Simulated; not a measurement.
Nudged elastic band run: C2H3NO

Input file:

```yaml
crystal:
  periodic: [false, false, false]
  atoms:
    - { symbol: "N", position_ang: [-0.737714, 0.793748, -0.188271] }
    - { symbol: C, position_ang: [0.089528, -0.242732, -0.132658] }
    - { symbol: C, position_ang: [1.404855, -0.582929, 0.177753] }
    - { symbol: O, position_ang: [-0.098211, -1.416336, -0.539935] }
    - { symbol: H, position_ang: [-1.618874, 0.701593, -0.67872] }
    - { symbol: H, position_ang: [-0.440856, 1.705729, 0.128547] }
    - { symbol: H, position_ang: [1.462471, -1.027173, 1.187584] }
basis:
  gaussian: { orbitals: def2-SVP }
hamiltonian:
  xc: pbe0
  dispersion: d4
neb:
  order_check: false
  images: 5
  f_tol: 0.03
  max_iterations: 60
  final_atoms:
    - { symbol: "N", position_ang: [-0.71176285, 0.81316944, -0.20521084] }
    - { symbol: C, position_ang: [0.09626643, -0.23758731, -0.1366308] }
    - { symbol: C, position_ang: [0.56893978, -1.20345778, 0.75007733] }
    - { symbol: O, position_ang: [0.68069834, -0.83701466, -1.07328444] }
    - { symbol: H, position_ang: [-1.16607944, 1.16765642, 0.62432912] }
    - { symbol: H, position_ang: [-0.98785964, 1.16971144, -1.11201792] }
    - { symbol: H, position_ang: [1.58099639, -0.94057756, 1.10703754] }
  initial_path:
    images:
      - { positions_ang: [[-0.737714, 0.793748, -0.188271], [0.089528, -0.242732, -0.132658], [1.404855, -0.582929, 0.177753], [-0.098211, -1.416336, -0.539935], [-1.618874, 0.701593, -0.67872], [-0.440856, 1.705729, 0.128547], [1.462471, -1.027173, 1.187584]] }
      - { positions_ang: [[-0.74220419, 0.83095031, -0.13694804], [0.07451034, -0.17919507, -0.07251941], [1.23264481, -0.68702703, 0.26605519], [0.11907601, -1.27928267, -0.6199955], [-1.66820204, 0.68159689, -0.52132937], [-0.46099871, 1.70886892, -0.13338061], [1.50637278, -1.14401134, 1.17241773]] }
      - { positions_ang: [[-0.74669438, 0.86815261, -0.08562508], [0.05949268, -0.11565814, -0.01238082], [1.06043463, -0.79112506, 0.35435738], [0.33636302, -1.14222934, -0.70005599], [-1.71753009, 0.66160077, -0.36393874], [-0.48114142, 1.71200883, -0.39530822], [1.55027456, -1.26084968, 1.15725146]] }
      - { positions_ang: [[-0.75118457, 0.90535492, -0.03430212], [0.04447502, -0.05212121, 0.04775778], [0.88822444, -0.8952231, 0.44265957], [0.55365003, -1.00517601, -0.78011649], [-1.76685813, 0.64160466, -0.20654811], [-0.50128413, 1.71514875, -0.65723582], [1.59417634, -1.37768801, 1.14208519]] }
      - { positions_ang: [[-0.738044, 0.87462642, -0.09127169], [0.06173883, -0.11394324, -0.01370508], [0.78179622, -0.99796799, 0.54513216], [0.59599947, -0.94912223, -0.87783914], [-1.56659857, 0.81695525, 0.07041097], [-0.66347597, 1.53333631, -0.80882986], [1.58978302, -1.23198453, 1.13040264]] }
      - { positions_ang: [[-0.72490343, 0.84389793, -0.14824127], [0.07900263, -0.17576527, -0.07516794], [0.675368, -1.10071288, 0.64760475], [0.6383489, -0.89306844, -0.97556179], [-1.36633901, 0.99230584, 0.34737005], [-0.8256678, 1.35152388, -0.96042389], [1.58538971, -1.08628104, 1.11872009]] }
      - { positions_ang: [[-0.71176285, 0.81316944, -0.20521084], [0.09626643, -0.23758731, -0.1366308], [0.56893978, -1.20345778, 0.75007733], [0.68069834, -0.83701466, -1.07328444], [-1.16607944, 1.16765642, 0.62432912], [-0.98785964, 1.16971144, -1.11201792], [1.58099639, -0.94057756, 1.10703754]] }
```

Command:

```bash
$ dft run input.yaml --threads 1 --pin off --max-ram 2048MiB --backend cpu --events-out ev --progress --plain --runs-dir out
```

Output, in part (warnings, iteration lines):

```
NEB end point (image 0): max|allowed force component| = 1.208e-2 eV/Å (the criterion of neb.relax_end_points is 1.000e-2)
NEB end point (image 6): max|allowed force component| = 9.235e-3 eV/Å (the criterion of neb.relax_end_points is 1.000e-2)
NEB iter   1: max|band force component| = 1.345e1 eV/Å  barrier→ = 2.6127 eV  barrier← = 2.6127 eV  Δτ_max = 0.1566 Å  (173 SCF iters)
NEB iter   2: max|band force component| = 4.604e0 eV/Å  barrier→ = 1.2917 eV  barrier← = 1.2917 eV  Δτ_max = 0.0568 Å  (149 SCF iters)
NEB iter   3: max|band force component| = 1.607e0 eV/Å  barrier→ = 0.9672 eV  barrier← = 0.9672 eV  Δτ_max = 0.0524 Å  (133 SCF iters)
NEB iter   4: max|band force component| = 7.554e-1 eV/Å  barrier→ = 0.8727 eV  barrier← = 0.8727 eV  Δτ_max = 0.0416 Å  (135 SCF iters)
NEB iter   5: max|band force component| = 5.494e-1 eV/Å  barrier→ = 0.8366 eV  barrier← = 0.8366 eV  Δτ_max = 0.2000 Å  (136 SCF iters)
NEB iter   6: max|band force component| = 1.981e0 eV/Å  barrier→ = 0.8446 eV  barrier← = 0.8446 eV  Δτ_max = 0.1016 Å  (154 SCF iters)
NEB iter   7: max|band force component| = 2.307e0 eV/Å  barrier→ = 0.8508 eV  barrier← = 0.8508 eV  Δτ_max = 0.1970 Å  (154 SCF iters)
NEB iter   8: max|band force component| = 1.667e0 eV/Å  barrier→ = 0.8765 eV  barrier← = 0.8765 eV  Δτ_max = 0.1007 Å  (164 SCF iters)
NEB iter   9: max|band force component| = 2.409e0 eV/Å  barrier→ = 0.8827 eV  barrier← = 0.8827 eV  Δτ_max = 0.0500 Å  (155 SCF iters)
NEB iter  10: max|band force component| = 2.163e0 eV/Å  barrier→ = 0.8592 eV  barrier← = 0.8592 eV  Δτ_max = 0.0251 Å  (149 SCF iters)
NEB iter  11: max|band force component| = 5.862e-1 eV/Å  barrier→ = 0.8441 eV  barrier← = 0.8441 eV  Δτ_max = 0.0501 Å  (137 SCF iters)
NEB iter  12: max|band force component| = 5.209e-1 eV/Å  barrier→ = 0.8295 eV  barrier← = 0.8295 eV  Δτ_max = 0.0500 Å  (147 SCF iters)
NEB iter  13: max|band force component| = 5.564e-1 eV/Å  barrier→ = 0.8040 eV  barrier← = 0.8040 eV  Δτ_max = 0.0251 Å  (140 SCF iters)
NEB iter  14: max|band force component| = 5.866e-1 eV/Å  barrier→ = 0.7950 eV  barrier← = 0.7950 eV  Δτ_max = 0.0503 Å  (137 SCF iters)
NEB iter  15: max|band force component| = 1.637e0 eV/Å  barrier→ = 0.7717 eV  barrier← = 0.7717 eV  Δτ_max = 0.0251 Å  (144 SCF iters)
NEB iter  16: max|band force component| = 6.499e-1 eV/Å  barrier→ = 0.7636 eV  barrier← = 0.7636 eV  Δτ_max = 0.0502 Å  (135 SCF iters)
NEB iter  17: max|band force component| = 7.219e-1 eV/Å  barrier→ = 0.7440 eV  barrier← = 0.7440 eV  Δτ_max = 0.1001 Å  (148 SCF iters)
NEB iter  18: max|band force component| = 1.045e0 eV/Å  barrier→ = 0.7312 eV  barrier← = 0.7312 eV  Δτ_max = 0.0998 Å  (153 SCF iters)
NEB iter  19: max|band force component| = 1.452e0 eV/Å  barrier→ = 0.7260 eV  barrier← = 0.7260 eV  Δτ_max = 0.1026 Å  (152 SCF iters)
NEB iter  20: max|band force component| = 2.153e0 eV/Å  barrier→ = 0.7466 eV  barrier← = 0.7466 eV  Δτ_max = 0.0498 Å  (150 SCF iters)
NEB iter  21: max|band force component| = 1.801e0 eV/Å  barrier→ = 0.7187 eV  barrier← = 0.7187 eV  Δτ_max = 0.0986 Å  (140 SCF iters)
NEB iter  22: max|band force component| = 1.818e0 eV/Å  barrier→ = 0.7154 eV  barrier← = 0.7154 eV  Δτ_max = 0.0995 Å  (155 SCF iters)
NEB iter  23: max|band force component| = 1.834e0 eV/Å  barrier→ = 0.7087 eV  barrier← = 0.7087 eV  Δτ_max = 0.0950 Å  (154 SCF iters)
NEB iter  24: max|band force component| = 1.890e0 eV/Å  barrier→ = 0.6960 eV  barrier← = 0.6960 eV  Δτ_max = 0.0999 Å  (148 SCF iters)
NEB iter  25: max|band force component| = 1.707e0 eV/Å  barrier→ = 0.6801 eV  barrier← = 0.6801 eV  Δτ_max = 0.2000 Å  (150 SCF iters)
NEB iter  26: max|band force component| = 1.370e0 eV/Å  barrier→ = 1.0356 eV  barrier← = 1.0356 eV  Δτ_max = 0.2000 Å  (160 SCF iters)
NEB iter  27: max|band force component| = 1.420e0 eV/Å  barrier→ = 1.7513 eV  barrier← = 1.7513 eV  Δτ_max = 0.1002 Å  (158 SCF iters)
NEB iter  28: max|band force component| = 8.666e-1 eV/Å  barrier→ = 2.0686 eV  barrier← = 2.0686 eV  Δτ_max = 0.1963 Å  (150 SCF iters)
NEB iter  29: max|band force component| = 9.993e-1 eV/Å  barrier→ = 1.5912 eV  barrier← = 1.5912 eV  Δτ_max = 0.0982 Å  (159 SCF iters)
NEB iter  30: max|band force component| = 7.089e-1 eV/Å  barrier→ = 1.2909 eV  barrier← = 1.2909 eV  Δτ_max = 0.1001 Å  (157 SCF iters)
NEB iter  31: max|band force component| = 8.452e-1 eV/Å  barrier→ = 0.9817 eV  barrier← = 0.9817 eV  Δτ_max = 0.0997 Å  (152 SCF iters)
NEB iter  32: max|band force component| = 1.147e0 eV/Å  barrier→ = 0.7350 eV  barrier← = 0.7350 eV  Δτ_max = 0.0993 Å  (151 SCF iters)
NEB iter  33: max|band force component| = 1.166e0 eV/Å  barrier→ = 0.7051 eV  barrier← = 0.7051 eV  Δτ_max = 0.1003 Å  (140 SCF iters)
NEB iter  34: max|band force component| = 3.483e0 eV/Å  barrier→ = 0.6865 eV  barrier← = 0.6865 eV  Δτ_max = 0.0496 Å  (149 SCF iters)
NEB iter  35: max|band force component| = 1.491e0 eV/Å  barrier→ = 0.6331 eV  barrier← = 0.6331 eV  Δτ_max = 0.0984 Å  (145 SCF iters)
NEB iter  36: max|band force component| = 1.369e0 eV/Å  barrier→ = 0.6760 eV  barrier← = 0.6760 eV  Δτ_max = 0.1982 Å  (146 SCF iters)
NEB iter  37: max|band force component| = 1.989e0 eV/Å  barrier→ = 0.7274 eV  barrier← = 0.7274 eV  Δτ_max = 0.0927 Å  (149 SCF iters)
NEB iter  38: max|band force component| = 8.521e-1 eV/Å  barrier→ = 0.7182 eV  barrier← = 0.7182 eV  Δτ_max = 0.2000 Å  (144 SCF iters)
NEB iter  39: max|band force component| = 9.141e-1 eV/Å  barrier→ = 0.7273 eV  barrier← = 0.7273 eV  Δτ_max = 0.0992 Å  (156 SCF iters)
NEB iter  40: max|band force component| = 6.214e-1 eV/Å  barrier→ = 0.7440 eV  barrier← = 0.7440 eV  Δτ_max = 0.0996 Å  (149 SCF iters)
NEB iter  41: max|band force component| = 6.056e-1 eV/Å  barrier→ = 0.6893 eV  barrier← = 0.6893 eV  Δτ_max = 0.0502 Å  (152 SCF iters)
NEB iter  42: max|band force component| = 4.406e-1 eV/Å  barrier→ = 0.6583 eV  barrier← = 0.6583 eV  CI = image 4  Δτ_max = 0.0497 Å  (143 SCF iters)
NEB iter  43: max|band force component| = 4.160e-1 eV/Å  barrier→ = 0.6249 eV  barrier← = 0.6249 eV  CI = image 4  Δτ_max = 0.0497 Å  (141 SCF iters)
NEB iter  44: max|band force component| = 1.102e0 eV/Å  barrier→ = 0.6231 eV  barrier← = 0.6231 eV  CI = image 4  Δτ_max = 0.0248 Å  (144 SCF iters)
NEB iter  45: max|band force component| = 1.098e0 eV/Å  barrier→ = 0.6171 eV  barrier← = 0.6171 eV  CI = image 4  Δτ_max = 0.0497 Å  (137 SCF iters)
NEB iter  46: max|band force component| = 1.170e0 eV/Å  barrier→ = 0.6006 eV  barrier← = 0.6006 eV  CI = image 4  Δτ_max = 0.0997 Å  (145 SCF iters)
NEB iter  47: max|band force component| = 1.939e0 eV/Å  barrier→ = 0.6830 eV  barrier← = 0.6830 eV  CI = image 4  Δτ_max = 0.0988 Å  (147 SCF iters)
NEB iter  48: max|band force component| = 2.028e0 eV/Å  barrier→ = 0.7042 eV  barrier← = 0.7042 eV  CI = image 4  Δτ_max = 0.2000 Å  (142 SCF iters)
NEB iter  49: max|band force component| = 2.599e0 eV/Å  barrier→ = 0.6837 eV  barrier← = 0.6837 eV  CI = image 4  Δτ_max = 0.1991 Å  (145 SCF iters)
NEB iter  50: max|band force component| = 4.125e0 eV/Å  barrier→ = 1.2120 eV  barrier← = 1.2120 eV  CI = image 4  Δτ_max = 0.0996 Å  (152 SCF iters)
NEB iter  51: max|band force component| = 3.515e0 eV/Å  barrier→ = 1.1539 eV  barrier← = 1.1539 eV  CI = image 4  Δτ_max = 0.0996 Å  (141 SCF iters)
NEB iter  52: max|band force component| = 3.618e0 eV/Å  barrier→ = 1.2229 eV  barrier← = 1.2229 eV  CI = image 4  Δτ_max = 0.1979 Å  (147 SCF iters)
NEB iter  53: max|band force component| = 3.622e0 eV/Å  barrier→ = 1.7370 eV  barrier← = 1.7370 eV  CI = image 4  Δτ_max = 0.1975 Å  (147 SCF iters)
NEB iter  54: max|band force component| = 2.892e0 eV/Å  barrier→ = 2.2883 eV  barrier← = 2.2883 eV  CI = image 4  Δτ_max = 0.1981 Å  (152 SCF iters)
NEB iter  55: max|band force component| = 5.805e0 eV/Å  barrier→ = 2.3887 eV  barrier← = 2.3887 eV  CI = image 4  Δτ_max = 0.0992 Å  (152 SCF iters)
NEB iter  56: max|band force component| = 1.276e0 eV/Å  barrier→ = 2.3000 eV  barrier← = 2.3000 eV  CI = image 4  Δτ_max = 0.1967 Å  (150 SCF iters)
NEB iter  57: max|band force component| = 2.184e0 eV/Å  barrier→ = 1.8927 eV  barrier← = 1.8927 eV  CI = image 4  Δτ_max = 0.1965 Å  (152 SCF iters)
NEB iter  58: max|band force component| = 4.445e0 eV/Å  barrier→ = 1.6285 eV  barrier← = 1.6285 eV  CI = image 4  Δτ_max = 0.0994 Å  (154 SCF iters)
NEB iter  59: max|band force component| = 3.265e0 eV/Å  barrier→ = 1.6702 eV  barrier← = 1.6702 eV  CI = image 4  Δτ_max = 0.1979 Å  (154 SCF iters)
NEB iter  60: max|band force component| = 3.600e0 eV/Å  barrier→ = 1.4129 eV  barrier← = 1.4129 eV  CI = image 4  Δτ_max = 0.2000 Å  (153 SCF iters)
Error: NEB band did not converge after 60 iterations: max|band force component| = 3.60e0 eV/Å (threshold 3.0e-2); raise `neb.max_iterations` in a new run, which can start from the last band evaluated (`neb.initial_path`, with `crystal.atoms` and `neb.final_atoms` set to its first and last images), …
```

The run ended unconverged. The band didn't meet its force threshold, so its energies are provisional: the largest band force was still 3.60 eV/Å, and over the last iterations the top moved between 1.41 and 1.67 eV. Neighbouring images lie up to 2.5 Å apart, so the band is torn or far too coarse. Inner images lie below an end point, which means an intermediate or an end that isn't the lowest structure nearby.

Final band (atoms are numbered from 1 in the order of the input):

| image | path coordinate (Å) | energy (kcal/mol) | dihedral H5–N1–C2–O4 (°) |
| --- | --- | --- | --- |
| 0 | 0.00 | 0.0 | -6 |
| 1 | 2.13 | -34.9 | -47 |
| 2 | 4.27 | 12.1 | 71 |
| 3 | 6.42 | -16.0 | -155 |
| 4 | 8.57 | 32.6 | -44 |
| 5 | 11.03 | 3.3 | 9 |
| 6 | 13.49 | 0.0 | 176 |

Time of the run: 9.4 min on 1 thread of Arm Neoverse V1 (shared host), peak memory 0.13 GiB.
